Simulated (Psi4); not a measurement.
**C3H8O (1-propanol) at HF/STO-3G**

What is the energy change on altering one bond length of C3H8O (1-propanol) at HF/STO-3G? 

The results are computed with Psi4 1.11.

2 further runs of the same task are left out: 2 set aside as unsound or not needed.

### Step 1. The system as given

C3H8O has 12 atoms, charge 0, and is taken as a singlet. As SMILES, `CCCO`. The coordinates come from a PBE0-D4/def2-TZVP relaxation. This is one conformer, not always the lowest.

Bond lengths: C1–C2 1.519 Å, C2–C3 1.516 Å, C3–O4 1.412 Å, C1–H5 1.094 Å, C1–H6 1.092 Å, C1–H7 1.093 Å, C2–H8 1.097 Å, C2–H9 1.094 Å, C3–H10 1.101 Å, C3–H11 1.094 Å, O4–H12 0.961 Å. Some angles: C1–C2–C3 112.3°, C2–C3–O4 113.3°, C1–C2–H8 109.7°, C1–C2–H9 110.5°, C3–C2–H8 109.0°, C3–C2–H9 108.6°, C2–C1–H5 111.3°, C2–C1–H6 111.4°, C2–C1–H7 111.1°, C2–C3–H10 109.8°.

### Step 2. A single-point energy at HF/STO-3G

The input, input.dat:

```
memory 1.6 GB

molecule {
  0 1
  C
  C 1 r2
  C 2 r3 1 a3
  O 3 r4 2 a4 1 d4
  H 1 r5 2 a5 3 d5
  H 1 r6 5 a6 2 d6
  H 1 r7 6 a7 5 d7
  H 2 r8 3 a8 4 d8
  H 2 r9 8 a9 3 d9
  H 3 r10 4 a10 2 d10
  H 3 r11 10 a11 4 d11
  H 4 r12 3 a12 11 d12

  r2 = 1.518951
  r3 = 1.515906
  a3 = 112.31324
  r4 = 1.411653
  a4 = 113.30997
  d4 = 177.53098
  r5 = 1.093533
  a5 = 111.33851
  d5 = 59.44255
  r6 = 1.0916
  a6 = 107.62485
  d6 = -122.37534
  r7 = 1.09347
  a7 = 107.61343
  d7 = 115.63152
  r8 = 1.097436
  a8 = 108.99142
  d8 = -60.67967
  r9 = 1.094462
  a9 = 106.55232
  d9 = -116.9784
  r10 = 1.100563
  a10 = 110.9693
  d10 = -124.00412
  r11 = 1.093698
  a11 = 106.93314
  d11 = 114.80115
  r12 = 0.960612
  a12 = 108.21045
  d12 = 179.75885
  symmetry c1
}

set {
  reference rhf
  puream true
  e_convergence 1e-09
  d_convergence 1e-08
  scf_type pk
}

result, w = energy("scf/STO-3G", return_wfn=True)
oeprop(w, "LOWDIN_CHARGES", "WIBERG_LOWDIN_INDICES", "DIPOLE")
```

Started as:

```bash
$ psi4 -i input.dat -o output.dat -n 1
```

output.dat (excerpt; [...] marks lines left out):

```text
[...]
  Running in c1 symmetry.
[...]
  Nuclear repulsion =  130.787053446471106
[...]
  Multiplicity = 1
[...]
  Nalpha       = 17
  Nbeta        = 17
[...]
    Number of basis functions: 28
[...]
   @RHF iter   1:  -190.65240793339063   -3.39432e+00   9.97296e-03 ADIIS/DIIS
[...]
   @RHF iter  10:  -190.70967762570584   -2.55795e-13   2.85794e-09 DIIS
[...]
    Orbital Energies [Eh]
    ---------------------
    Doubly Occupied:
       1A    -20.248391     2A    -11.088004     3A    -11.048695
       4A    -11.042016     5A     -1.286891     6A     -1.016723
       7A     -0.873888     8A     -0.778218     9A     -0.635481
      10A     -0.587026    11A     -0.549874    12A     -0.533402
      13A     -0.498785    14A     -0.464032    15A     -0.450741
      16A     -0.395168    17A     -0.345806
[...]
  @RHF Final Energy:  -190.70967762570584
   => Energetics <=
    Nuclear Repulsion Energy =            130.7870534464711056
    One-Electron Energy =                -519.3071836408546460
    Two-Electron Energy =                 197.8104525686777322
    Total Energy =                       -190.7096776257058366
[...]
 Multipole Moments:
 ------------------------------------------------------------------------------------
     Multipole            Electronic (a.u.)      Nuclear  (a.u.)        Total (a.u.)
 ------------------------------------------------------------------------------------
 L = 1.  Multiply by 2.5417464519 to convert [e a0] to [Debye]
 Dipole X            :          0.2742284           -0.6820214           -0.4077929
 Dipole Y            :         -1.5735497            1.8740003            0.3004507
 Dipole Z            :          4.0325636           -4.3526724           -0.3201088
 Magnitude           :                                                    0.5991956
[...]
```

Wall time 0.88 s (1 thread of AMD EPYC 9R45 (Zen 5), shared host); peak memory 0.18 GiB.

### Step 3. The distorted shape, same level

The input, c3h8o.dat:

```
memory 1600 mb

molecule geom {
  C     -0.95344431     3.10126545    -1.13568761
  C      0.57194262     1.16354028     0.33319651
  C      2.39363860    -0.28172226    -1.33977803
  O      3.90655334    -2.02102619     0.00268341
  H     -2.06271354     2.20723602    -2.63253967
  H     -2.26434732     4.11585940     0.09206746
  H      0.27979096     4.50022970    -2.02555964
  H     -0.70891375    -0.18137780     1.25594978
  H      1.64927548     2.08100231     1.84157590
  H      1.34559649    -1.22960888    -2.86573187
  H      3.71380127     1.02899178    -2.24023253
  H      1.93130010    -4.15512980     1.49288364
  units bohr
  symmetry c1
  no_reorient
  no_com
}

set {
  basis STO-3G
  puream true
  e_convergence 1e-09
  d_convergence 1e-08
  scf_type pk
}

E, wfn = energy("scf", return_wfn=True)
oeprop(wfn, "MAYER_INDICES", "LOWDIN_CHARGES", "QUADRUPOLE", title="SCF")
```

Started as:

```bash
$ psi4 -i c3h8o.dat -o c3h8o.out -n 1
```

c3h8o.out (excerpt; [...] marks lines left out):

```text
[...]
  Running in c1 symmetry.
[...]
  Nuclear repulsion =  128.104952446977819
[...]
  Multiplicity = 1
[...]
  Nalpha       = 17
  Nbeta        = 17
[...]
    Number of basis functions: 28
[...]
   @RHF iter   1:  -190.35863701341646   -3.50881e+00   1.34969e-02 ADIIS/DIIS
[...]
   @RHF iter  13:  -190.50534666723672   -1.47793e-12   4.31656e-09 DIIS
[...]
    Orbital Energies [Eh]
    ---------------------
    Doubly Occupied:
       1A    -20.287645     2A    -11.095370     3A    -11.051502
       4A    -11.043517     5A     -1.242074     6A     -1.014065
       7A     -0.864654     8A     -0.771943     9A     -0.625095
      10A     -0.563808    11A     -0.539843    12A     -0.533745
      13A     -0.472680    14A     -0.451915    15A     -0.451318
      16A     -0.352288    17A     -0.303203
[...]
  @RHF Final Energy:  -190.50534666723672
   => Energetics <=
    Nuclear Repulsion Energy =            128.1049524469778191
    One-Electron Energy =                -513.8912682867687636
    Two-Electron Energy =                 195.2809691725542507
    Total Energy =                       -190.5053466672367222
[...]
 Multipole Moments:
 ------------------------------------------------------------------------------------
     Multipole            Electronic (a.u.)      Nuclear  (a.u.)        Total (a.u.)
 ------------------------------------------------------------------------------------
 L = 1.  Multiply by 2.5417464519 to convert [e a0] to [Debye]
 Dipole X            :        -47.6556984           47.2090379           -0.4466605
 Dipole Y            :        -15.8396508           16.0974940            0.2578432
 Dipole Z            :         17.7677303          -17.9137344           -0.1460042
 Magnitude           :                                                    0.5360093
 L = 2.  Multiply by 1.3450342976 to convert [e a0^2] to [Debye ang]
 Quadrupole XX       :       -217.0883439          195.8992300          -21.1891138
 Quadrupole XY       :         97.9426973          -95.8671232            2.0755741
[...]
```

Run time: 0.88 s. Hardware: 1 thread of AMD EPYC 9R45 (Zen 5), shared host; peak memory 0.18 GiB.

### Step 4. Summary of results

Level: HF/STO-3G.

| quantity | value |
| --- | --- |
| first shape: total energy | -190.70968 Eh |
| first shape: dipole moment | 1.52 D |
| first shape: HOMO energy | -9.41 eV |
| first shape: LUMO energy | 15.58 eV |
| first shape: HOMO–LUMO gap | 24.99 eV |
| distorted shape: total energy | -190.50535 Eh |
| distorted shape: dipole moment | 1.36 D |
| distorted shape: HOMO energy | -8.25 eV |
| distorted shape: LUMO energy | 5.27 eV |
| distorted shape: HOMO–LUMO gap | 13.52 eV |
| energy change with the O4–H12 bond stretched from 0.961 to 1.729 Å | 5.560 eV |

**Reading.** With the O4–H12 bond stretched from 0.961 to 1.729 Å the energy rises by 5.56 eV (128 kcal/mol). The first shape isn't relaxed at this level, so the change isn't measured from a minimum. A restricted reference can't describe the breaking bond well at this length. The minimal basis adds a large error of its own.
